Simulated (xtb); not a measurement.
**C4H6Cl+ (SMILES C[CH+]/C=C/Cl): GFN0-xTB**

Aim: the vertical singlet–triplet gap of C4H6Cl+ at GFN0-xTB, from 2 runs. 

Program for the calculation: xtb 6.7.1.

4 further runs of the same task are left out: 4 set aside as unsound or not needed.

## (1) The structure to begin with

C4H6Cl+ has 11 atoms, charge +1, and is taken as a singlet. SMILES: `C[CH+]/C=C/Cl`. The shape is that of a GFN2-xTB optimisation. This is one conformer, not always the lowest.

Bond lengths: C1–C2 1.454 Å, C2–C3 1.384 Å, C3–C4 1.384 Å, C4–Cl5 1.646 Å, C1–H6 1.086 Å, C1–H7 1.094 Å, C1–H8 1.095 Å, C2–H9 1.085 Å, C3–H10 1.083 Å, C4–H11 1.088 Å. Some angles: C1–C2–C3 127.4°, C2–C3–C4 124.3°, C3–C4–Cl5 123.4°, C1–C2–H9 116.8°, C3–C2–H9 115.8°, C2–C1–H6 111.9°, C2–C1–H7 111.4°, C2–C1–H8 110.8°, C2–C3–H10 117.9°, C4–C3–H10 117.8°.

## (2) Energy and gradient at GFN0-xTB

Input file .CHRG:

```
1
```

Input file .UHF:

```
0
```

Input file coord:

```
$coord
     -2.233353923128     -0.280681021291      1.765703399067  c
      0.413415384284      0.444085639287      1.646499475125  c
      1.961649100929      0.469464661141     -0.460923099057  c
      1.192776232603     -0.222005025121     -2.862991770592  c
      3.075548165090     -0.183738071097     -5.338703069203  cl
     -3.002737017508     -0.062908982689      3.656620051151  h
     -3.375107550365      0.815019980290      0.436413351221  h
     -2.484347347001     -2.245202505929      1.169343628657  h
      1.289586901967      1.032962094243      3.404889634089  h
      3.903304899460      1.066277965820     -0.216789381017  h
     -0.740734846331     -0.833293631915     -3.200062219441  h
$end
```

Launch:

```
$ xtb coord --gfn0 --json --grad > xtb.out
```

Standard output, shortened:

```text
* xtb version 6.7.1
[...]
[WARNING] Please study the warnings concerning your input carefully
-1- prog_main_parseArguments: The use of '--gfn0' is discouraged, please use '--gfn 0' next time
########################################################################
[...]
          :  # basis functions                  38          :
[...]
          :  # electrons                        28          :
[...]
 Zeroth order Hamiltonian       ...        0 min,  0.001 sec ( 11.129%)
[...]
         ::                     SUMMARY                     ::
         :::::::::::::::::::::::::::::::::::::::::::::::::::::
         :: total energy             -14.299566175811 Eh    ::
         :: gradient norm              0.045639123972 Eh/a0 ::
         :: HOMO-LUMO gap              2.505767141049 eV    ::
         ::.................................................::
         :: H0 energy                -15.874042596479 Eh    ::
         :: repulsion energy           0.214601658750 Eh    ::
         :: electrostat energy         1.362362975816 Eh    ::
         :: -> Gsolv                   0.000000000000 Eh    ::
         ::    -> Gsasa                0.000000000000 Eh    ::
         ::    -> Gshift               0.000000000000 Eh    ::
         :: dispersion energy         -0.002488213897 Eh    ::
         :: short-range corr.          0.000000000000 Eh    ::
         :: add. restraining           0.000000000000 Eh    ::
         :: total charge               1.000000000000 e     ::
         :::::::::::::::::::::::::::::::::::::::::::::::::::::
[...]
        14        2.0000           -0.4384168             -11.9299 (HOMO)
        15                         -0.3463315              -9.4242 (LUMO)
[...]
     #   Z          covCN         q      C6AA      α(0)
     1   6 c        3.754    -0.358    31.511     8.100
     2   6 c        2.893    -0.035    30.439     9.017
     3   6 c        2.937    -0.072    31.393     9.160
     4   6 c        2.807     0.099    27.228     8.522
     5  17 cl       0.942     0.014    96.862    15.045
     6   1 h        0.925     0.258     0.847     1.439
     7   1 h        0.924     0.237     0.930     1.508
     8   1 h        0.924     0.238     0.926     1.505
     9   1 h        0.925     0.220     1.003     1.566
    10   1 h        0.925     0.230     0.961     1.533
    11   1 h        0.925     0.170     1.264     1.758
[...]
     #   Z sym  total        # sym  WBO       # sym  WBO       # sym  WBO
 ---------------------------------------------------------------------------
     1   6 c    3.977 --     2 c    1.074     6 h    0.982     7 h    0.948
                             8 h    0.945
     2   6 c    3.871 --     3 c    1.572     1 c    1.074     9 h    0.976
                             5 cl   0.122     4 c    0.110
     3   6 c    3.984 --     2 c    1.572     4 c    1.357    10 h    0.967
     4   6 c    3.803 --     3 c    1.357     5 cl   1.350    11 h    0.961
                             2 c    0.110
     5  17 cl   1.562 --     4 c    1.350     2 c    0.122
     6   1 h    0.983 --     1 c    0.982
     7   1 h    0.985 --     1 c    0.948
     8   1 h    0.985 --     1 c    0.945
     9   1 h    0.987 --     2 c    0.976
    10   1 h    0.986 --     3 c    0.967
[...]
          | TOTAL ENERGY              -14.299566175811 Eh   |
          | GRADIENT NORM               0.045639123972 Eh/α |
          | HOMO-LUMO GAP               2.505767141049 eV   |
           -------------------------------------------------
[...]
```

Standard error:

```text
normal termination of xtb
```

Run time: 0.06 s. Hardware: 1 thread of Intel Xeon Platinum 8175M at 2.50GHz (Skylake/Cascade Lake), shared host.

## (3) The triplet, same level

Input file input.inp:

```
$chrg 1
$spin 2
$end
```

Input file start.xyz:

```xyz
11

C     -1.181840    -0.148530     0.934370
C      0.218770     0.235000     0.871290
C      1.038060     0.248430    -0.243910
C      0.631190    -0.117480    -1.515030
Cl     1.627510    -0.097230    -2.825120
H     -1.588980    -0.033290     1.935000
H     -1.786030     0.431290     0.230940
H     -1.314660    -1.188110     0.618790
H      0.682420     0.546620     1.801790
H      2.065540     0.564250    -0.114720
H     -0.391980    -0.440960    -1.693400
```

Launch:

```
$ xtb start.xyz --input input.inp --grad --gfn 0 -P 1 | tee start.out
```

Standard output, shortened:

```text
* xtb version 6.7.1
[...]
          :  # basis functions                  38          :
[...]
          :  # electrons                        28          :
[...]
 Zeroth order Hamiltonian       ...        0 min,  0.001 sec ( 10.987%)
[...]
         ::                     SUMMARY                     ::
         :::::::::::::::::::::::::::::::::::::::::::::::::::::
         :: total energy             -14.208603316706 Eh    ::
         :: gradient norm              0.031466160060 Eh/a0 ::
         :: HOMO-LUMO gap              3.387820512829 eV    ::
         ::.................................................::
         :: H0 energy                -15.783079737380 Eh    ::
         :: repulsion energy           0.214601658755 Eh    ::
         :: electrostat energy         1.362362975816 Eh    ::
         :: -> Gsolv                   0.000000000000 Eh    ::
         ::    -> Gsasa                0.000000000000 Eh    ::
         ::    -> Gshift               0.000000000000 Eh    ::
         :: dispersion energy         -0.002488213897 Eh    ::
         :: short-range corr.          0.000000000000 Eh    ::
         :: add. restraining           0.000000000000 Eh    ::
         :: total charge               1.000000000000 e     ::
         :::::::::::::::::::::::::::::::::::::::::::::::::::::
[...]
        15        1.0000           -0.3463315              -9.4242 (HOMO)
        16                         -0.2218314              -6.0363 (LUMO)
[...]
     #   Z          covCN         q      C6AA      α(0)
     1   6 C        3.754    -0.358    31.511     8.100
     2   6 C        2.893    -0.035    30.439     9.017
     3   6 C        2.937    -0.072    31.393     9.160
     4   6 C        2.807     0.099    27.228     8.522
     5  17 Cl       0.942     0.014    96.862    15.045
     6   1 H        0.925     0.258     0.847     1.439
     7   1 H        0.924     0.237     0.930     1.508
     8   1 H        0.924     0.238     0.926     1.505
     9   1 H        0.925     0.220     1.003     1.566
    10   1 H        0.925     0.230     0.961     1.533
    11   1 H        0.925     0.170     1.264     1.758
[...]
          | TOTAL ENERGY              -14.208603316706 Eh   |
          | GRADIENT NORM               0.031466160060 Eh/α |
          | HOMO-LUMO GAP               3.387820512829 eV   |
           -------------------------------------------------
[...]
```

Standard error:

```text
normal termination of xtb
```

It took 0.06 s on 1 thread of Intel Xeon Platinum 8175M at 2.50GHz (Skylake/Cascade Lake), shared host.

## (4) What came out

At GFN0-xTB:

| quantity | value |
| --- | --- |
| singlet: total energy | -14.29957 Eh |
| singlet: HOMO energy | -11.93 eV |
| singlet: LUMO energy | -9.42 eV |
| singlet: HOMO–LUMO gap | 2.51 eV |
| singlet: dispersion energy | -6.53 kJ/mol |
| singlet: largest force on an atom | 1.579 eV/Å |
| singlet: mean polarisability (D4 model) | 59.2 bohr³ |
| triplet: total energy | -14.20860 Eh |
| triplet: HOMO energy (partly filled) | -9.42 eV |
| triplet: LUMO energy | -6.04 eV |
| triplet: dispersion energy | -6.53 kJ/mol |
| triplet: largest force on an atom | 1.128 eV/Å |
| triplet: mean polarisability (D4 model) | 59.2 bohr³ |
| vertical energy of the triplet above the singlet | 2.475 eV |

In words: The method runs without spin polarisation, so open shells lack the exchange term that lowers high spin: such gaps come out too high and can have the wrong sign. The largest force (singlet) is 1.58 eV/Å: the shape isn't a stationary point for this species at this level. At this shape the triplet lies 2.48 eV (239 kJ/mol) above the singlet.
